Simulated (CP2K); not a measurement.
# H2S (hydrogen sulfide): a chain of runs, part 2 of 3

CP2K 2026.2. The steps go on from the part before.

## (4) The triplet: a geometry optimisation at UPBE-D3(0)/SZV-MOLOPT-GTH (core potential, ngrids 5) (run 3)

Input file molecule.xyz:

```xyz
3

S      4.272153     3.641683     3.864300
H      3.904760     4.893213     3.796445
H      3.219956     3.194189     3.232853
```

Input file job.inp:

```
&GLOBAL
  PROJECT job
  RUN_TYPE GEO_OPT
  PRINT_LEVEL LOW
&END GLOBAL
&FORCE_EVAL
  METHOD QUICKSTEP
  &DFT
    BASIS_SET_FILE_NAME BASIS_MOLOPT
    POTENTIAL_FILE_NAME GTH_POTENTIALS
    MULTIPLICITY 3
    SPIN_POLARIZED T
    # Quickstep
    &QS
      METHOD GAPW
      EPS_DEFAULT 1.0E-10
    &END QS
    &MGRID
      CUTOFF 270
      REL_CUTOFF 40
      NGRIDS 5
    &END MGRID
    &POISSON
      PERIODIC NONE
      POISSON_SOLVER MULTIPOLE
    &END POISSON
    # self-consistent field
    &SCF
      SCF_GUESS ATOMIC
      EPS_SCF 5.0E-07
      MAX_SCF 30
      &OT
        MINIMIZER DIIS
        PRECONDITIONER FULL_ALL
      &END OT
      &OUTER_SCF
        EPS_SCF 5.0E-07
        MAX_SCF 8
      &END OUTER_SCF
    &END SCF
    # functional
    &XC
      &XC_FUNCTIONAL PBE
      &END XC_FUNCTIONAL
      &VDW_POTENTIAL
        POTENTIAL_TYPE PAIR_POTENTIAL
        &PAIR_POTENTIAL
          TYPE DFTD3
          PARAMETER_FILE_NAME dftd3.dat
          REFERENCE_FUNCTIONAL PBE
          R_CUTOFF 15
        &END PAIR_POTENTIAL
      &END VDW_POTENTIAL
    &END XC
    # extra output
    &PRINT
      &MOMENTS
        PERIODIC F
        REFERENCE COM
        MAX_MOMENT 1
      &END MOMENTS
      &MULLIKEN OFF
      &END MULLIKEN
      &HIRSHFELD OFF
      &END HIRSHFELD
    &END PRINT
  &END DFT
  # atoms, cell and kinds
  &SUBSYS
    &CELL
      ABC 7.5 8.1 7
      PERIODIC NONE
    &END CELL
    &TOPOLOGY
      COORD_FILE_NAME molecule.xyz
      COORD_FILE_FORMAT XYZ
      &CENTER_COORDINATES
      &END CENTER_COORDINATES
    &END TOPOLOGY
    &KIND S
      BASIS_SET SZV-MOLOPT-GTH-q6
      POTENTIAL GTH-PBE-q6
    &END KIND
    &KIND H
      BASIS_SET SZV-MOLOPT-GTH-q1
      POTENTIAL GTH-PBE-q1
    &END KIND
  &END SUBSYS
&END FORCE_EVAL
&MOTION
  &GEO_OPT
    OPTIMIZER LBFGS
    MAX_ITER 60
    MAX_FORCE 4.5E-04
    RMS_FORCE 3.0E-04
  &END GEO_OPT
  # extra output
  &PRINT
    &TRAJECTORY
      &EACH
        GEO_OPT 1
      &END EACH
    &END TRAJECTORY
    &FORCES ON
      &EACH
        GEO_OPT 1
      &END EACH
    &END FORCES
    &RESTART OFF
    &END RESTART
    &RESTART_HISTORY OFF
    &END RESTART_HISTORY
  &END PRINT
&END MOTION
```

On the command line:

```bash
$ OMP_NUM_THREADS=2 cp2k.psmp job.inp > job.out
```

The program printed:

```text
CP2K| version string:                                       CP2K version 2026.2
 CP2K| Input file name                                                   job.inp

 GLOBAL| Basis set file name                                        BASIS_MOLOPT
 GLOBAL| Potential file name                                      GTH_POTENTIALS
 GLOBAL| Coordinate file name                                       molecule.xyz
 GLOBAL| Method name                                                        CP2K
 GLOBAL| Project name                                                        job
 GLOBAL| Run type                                                        GEO_OPT
 GLOBAL| FFT library                                                       FFTW3
 GLOBAL| Diagonalization library                                       ScaLAPACK
 GLOBAL| Global print level                                                  LOW
 GLOBAL| Total number of message passing processes                             1
 GLOBAL| Number of threads for this process                                    2
 GLOBAL| CPU model name                                                  UNKNOWN

 GENERATE|  Preliminary Number of Bonds generated:                             0
 GENERATE|  Achieved consistency in connectivity generation.

 TOTAL NUMBERS AND MAXIMUM NUMBERS

  Total number of            - Atomic kinds:                                   2
                             - Atoms:                                          3
                             - Shell sets:                                     3
                             - Shells:                                         4
                             - Primitive Cartesian functions:                 20
                             - Cartesian basis functions:                      6
                             - Spherical basis functions:                      6

  Maximum angular momentum of- Orbital basis functions:                        1
                             - Local part of the GTH pseudopotential:          2
                             - Non-local part of the GTH pseudopotential:      2

 SCF PARAMETERS         Density guess:                                    ATOMIC
                        --------------------------------------------------------
                        max_scf:                                              30
                        max_scf_history:                                       0
                        max_diis:                                              4
                        --------------------------------------------------------
                        eps_scf:                                        5.00E-07
                        eps_scf_history:                                0.00E+00
                        eps_diis:                                       0.00E+00
                        eps_eigval:                                     1.00E-05
                        --------------------------------------------------------
                        level_shift [a.u.]:                             0.000000
                        --------------------------------------------------------
                        Outer loop SCF in use
                        No variables optimised in outer loop
                        eps_scf                                         5.00E-07
                        max_scf                                                8
                        No outer loop optimization
                        step_size                                       5.00E-01

 *******************************************************************************
 ***                     STARTING GEOMETRY OPTIMIZATION                      ***
 ***                                 L-BFGS                                  ***
 *******************************************************************************

 L-BFGS| RUNNING THE L-BFGS-B CODE
 L-BFGS| Machine precision = 2.220D-16

 L-BFGS| N =            9    M =            5
 L-BFGS| This problem is unconstrained.

 L-BFGS| At X0         0 variables are exactly at the bounds

 --------------------------
 OPTIMIZATION STEP:      1
 --------------------------

 Extrapolation method: initial_guess

 Spin 1

 Number of electrons:                                                          5
 Number of occupied orbitals:                                                  5
 Number of molecular orbitals:                                                 5

 Spin 2

 Number of electrons:                                                          3
 Number of occupied orbitals:                                                  3
 Number of molecular orbitals:                                                 3

 Number of orbital functions:                                                  6
 Number of independent orbital functions:                                      6

 SCF WAVEFUNCTION OPTIMIZATION

  ----------------------------------- OT ---------------------------------------
  Minimizer      : DIIS                : direct inversion
                                         in the iterative subspace
                                         using   7 DIIS vectors
                                         safer DIIS on
  Preconditioner : FULL_ALL            : diagonalization, state selective
  Precond_solver : DEFAULT
  stepsize       :    0.15000000                  energy_gap     :    0.08000000
  eps_taylor     :   0.10000E-15                  max_taylor     :             4
  ----------------------------------- OT ---------------------------------------

[... 12 lines left out ...]
  Decoupling Energy:                                               0.0011937823
[... 29 lines left out ...]
  Decoupling Energy:                                               0.0000197469
[... 45 lines left out ...]
  Dipole moment [Debye]
[... 63 lines left out ...]
  Decoupling Energy:                                               0.0000011355
[... 55 lines left out ...]
 OPT| Maximum step size is converged                                          NO
[... 65 lines left out ...]
  Decoupling Energy:                                               0.0000003038
[... 52 lines left out ...]
 OPT| Total energy [hartree]                                      -10.8879709061
[... 68 lines left out ...]
  Decoupling Energy:                                               0.0000018535
[... 45 lines left out ...]
  Decoupling Energy:                                               0.0000018953
[... 71 lines left out ...]
  Core Hamiltonian energy:                                      8.04524231296972
[... 46 lines left out ...]
 OPT| Convergence limit for maximum gradient                        0.0004500000
[... 64 lines left out ...]
  Decoupling Energy:                                               0.0000006224
[... 56 lines left out ...]
 OPT| Convergence limit for maximum step size                       0.0030000000
[... 64 lines left out ...]
  Decoupling Energy:                                               0.0000269506
[... 38 lines left out ...]
  outer SCF loop converged in   1 iterations or   14 steps
[... 82 lines left out ...]
  Decoupling Energy:                                               0.0000955480
[... 39 lines left out ...]
  outer SCF iter =    1 RMS gradient =   0.36E-06 energy =        -10.8933444137
[... 67 lines left out ...]
  Decoupling Energy:                                               0.0000465985
[... 45 lines left out ...]
  Dipole moment [Debye]
[... 75 lines left out ...]
  Decoupling Energy:                                               0.0000666333
[... 38 lines left out ...]
  Hartree energy:                                              10.98942286284111
[... 46 lines left out ...]
 OPT| Maximum gradient is converged                                           NO
[... 66 lines left out ...]
  *** SCF run converged in    11 steps ***
[... 54 lines left out ...]
 OPT| RMS step size is converged                                              NO
[... 65 lines left out ...]
  Decoupling Energy:                                               0.0000594569
[... 29 lines left out ...]
  Decoupling Energy:                                               0.0000598641
[... 52 lines left out ...]
  Decoupling Energy:                                               0.0000598624
[... 29 lines left out ...]
  Decoupling Energy:                                               0.0000598590
[... 39 lines left out ...]
  Exchange-correlation energy:                                 -3.19969697437761
[... 42 lines left out ...]
  Decoupling Energy:                                               0.0000598538
[... 29 lines left out ...]
  Decoupling Energy:                                               0.0000598503
[... 52 lines left out ...]
  Decoupling Energy:                                               0.0000598484
[... 29 lines left out ...]
  Decoupling Energy:                                               0.0000598447
[... 38 lines left out ...]
  Dispersion energy:                                           -0.00017002931846
[... 43 lines left out ...]
  Decoupling Energy:                                               0.0000598390
[... 29 lines left out ...]
  Decoupling Energy:                                               0.0000598352
[... 52 lines left out ...]
  Decoupling Energy:                                               0.0000598331
[... 29 lines left out ...]
  Decoupling Energy:                                               0.0000598292
[... 41 lines left out ...]
  Total energy:                                               -11.01094286612642
[... 40 lines left out ...]
  Decoupling Energy:                                               0.0000598238
[... 29 lines left out ...]
  Decoupling Energy:                                               0.0000598204
[... 52 lines left out ...]
  Decoupling Energy:                                               0.0000598254
[... 29 lines left out ...]
  Decoupling Energy:                                               0.0000598361
[... 41 lines left out ...]
  outer SCF iter =    8 RMS gradient =   0.29E-04 energy =        -11.0109432036
[... 12 lines left out ...]
  Step     Update method      Time    Convergence         Total energy    Change
  ------------------------------------------------------------------------------
  Decoupling Energy:                                               0.0000598431
     1 OT DIIS     0.15E+00    1.0     0.00003013       -11.0109432095 -5.84E-09
  Decoupling Energy:                                               0.0000598887
     2 OT SD       0.15E+00    0.5     0.00003056       -11.0109432110 -1.50E-09
  Decoupling Energy:                                               0.0000599193
     3 OT SD       0.15E+00    0.5     0.00003098       -11.0109432119 -8.91E-10
  Decoupling Energy:                                               0.0000599439
     4 OT SD       0.15E+00    0.5     0.00003122       -11.0109432125 -6.31E-10
  Decoupling Energy:                                               0.0000599659
     5 OT SD       0.15E+00    0.4     0.00003135       -11.0109432130 -4.72E-10
  Decoupling Energy:                                               0.0000599870
     6 OT SD       0.15E+00    0.5     0.00003143       -11.0109432133 -3.49E-10
  Decoupling Energy:                                               0.0000600075
     7 OT SD       0.15E+00    0.5     0.00003149       -11.0109432136 -2.41E-10
  Decoupling Energy:                                               0.0000600278
     8 OT SD       0.15E+00    0.5     0.00003153       -11.0109432137 -1.39E-10
  Decoupling Energy:                                               0.0000600481
     9 OT SD       0.15E+00    0.5     0.00003156       -11.0109432137 -4.08E-11
  Decoupling Energy:                                               0.0000600682
    10 OT SD       0.15E+00    0.5     0.00003158       -11.0109432137  5.57E-11
  Decoupling Energy:                                               0.0000600884
    11 OT SD       0.15E+00    0.5     0.00003161       -11.0109432135  1.51E-10
  Decoupling Energy:                                               0.0000601085
    12 OT SD       0.15E+00    0.5     0.00003163       -11.0109432133  2.46E-10
  Decoupling Energy:                                               0.0000601287
    13 OT SD       0.15E+00    0.5     0.00003165       -11.0109432130  3.41E-10
  Decoupling Energy:                                               0.0000601488
    14 OT SD       0.15E+00    0.5     0.00003167       -11.0109432125  4.35E-10
  Decoupling Energy:                                               0.0000601690
    15 OT SD       0.15E+00    0.5     0.00003169       -11.0109432120  5.29E-10
  Decoupling Energy:                                               0.0000601891
    16 OT SD       0.15E+00    0.5     0.00003170       -11.0109432114  6.23E-10
  Decoupling Energy:                                               0.0000602093
    17 OT SD       0.15E+00    0.5     0.00003172       -11.0109432106  7.17E-10
  Decoupling Energy:                                               0.0000602295
    18 OT SD       0.15E+00    0.5     0.00003174       -11.0109432098  8.11E-10
  Decoupling Energy:                                               0.0000602497
    19 OT SD       0.15E+00    0.5     0.00003176       -11.0109432089  9.05E-10
  Decoupling Energy:                                               0.0000602699
    20 OT SD       0.15E+00    0.5     0.00003178       -11.0109432079  9.99E-10
  Decoupling Energy:                                               0.0000602901
    21 OT SD       0.15E+00    0.5     0.00003180       -11.0109432068  1.09E-09
  Decoupling Energy:                                               0.0000603103
    22 OT SD       0.15E+00    0.5     0.00003181       -11.0109432057  1.19E-09
  Decoupling Energy:                                               0.0000603306
    23 OT SD       0.15E+00    0.5     0.00003183       -11.0109432044  1.28E-09
  Decoupling Energy:                                               0.0000603509
    24 OT SD       0.15E+00    0.4     0.00003185       -11.0109432030  1.38E-09
  Decoupling Energy:                                               0.0000603711
    25 OT SD       0.15E+00    0.5     0.00003187       -11.0109432015  1.47E-09
  Decoupling Energy:                                               0.0000603914
    26 OT SD       0.15E+00    0.5     0.00003189       -11.0109432000  1.56E-09
  Decoupling Energy:                                               0.0000604117
    27 OT SD       0.15E+00    0.5     0.00003190       -11.0109431983  1.66E-09
  Decoupling Energy:                                               0.0000604321
    28 OT SD       0.15E+00    0.5     0.00003192       -11.0109431966  1.75E-09
  Decoupling Energy:                                               0.0000604524
    29 OT SD       0.15E+00    0.5     0.00003194       -11.0109431947  1.84E-09
  Decoupling Energy:                                               0.0000604728
    30 OT SD       0.15E+00    0.5     0.00003196       -11.0109431928  1.94E-09

  Leaving inner SCF loop after reaching    30 steps.

  Electronic density on regular grids:         -7.9667615341        0.0332384659
  Core density on regular grids:                5.9999999994       -2.0000000006
  Hard and soft densities (Lebedev):           -7.6168706792       -7.5836328055
  Total Rho_soft + Rho1_hard - Rho1_soft       -7.9999994078
  Total charge density (r-space):              -1.9999994084
  Total Rho_soft + Rho0_soft (g-space):        -0.0000011665

  Overlap energy of the core charge distribution:               0.00000000084011
  Self energy of the core charge distribution:                -27.00050149835691
  Core Hamiltonian energy:                                      7.96515414121420
  Hartree energy:                                              10.95520641173796
  Exchange-correlation energy:                                 -3.19977650045446
  Dispersion energy:                                           -0.00017002931846

  GAPW| Exc from hard and soft atomic rho1:                    -0.02704939149261
  GAPW| local Eh = 1 center integrals:                          0.29619367305783

  Total energy:                                               -11.01094319277233

  outer SCF iter =    9 RMS gradient =   0.32E-04 energy =        -11.0109431928
  outer SCF loop FAILED to converge after    9 iterations or  270 steps

 *******************************************************************************
 *   ___                                                                       *
 *  /   \                                                                      *
 * [ABORT]                                                                     *
 *  \___/     SCF run NOT converged. To continue the calculation regardless,   *
 *    |             please set the keyword IGNORE_CONVERGENCE_FAILURE.         *
 *  O/|                                                                        *
 * /| |                                                                        *
 * / \                                                            qs_scf.F:702 *
 *******************************************************************************

 ===== Routine Calling Stack =====

            8 scf_env_do_scf
            7 qs_energies
            6 qs_forces
            5 cp_eval_at
            4 cp_opt_gopt_step
            3 geoopt_lbfgs
            2 cp_geo_opt
            1 CP2K

Program received signal SIGABRT: Process abort signal.
```

It took 3.4 min on 2 threads of Arm Neoverse N1, shared host; peak memory 0.39 GiB.

No converged result was reached.

(Part 2 of 3 ends here.)
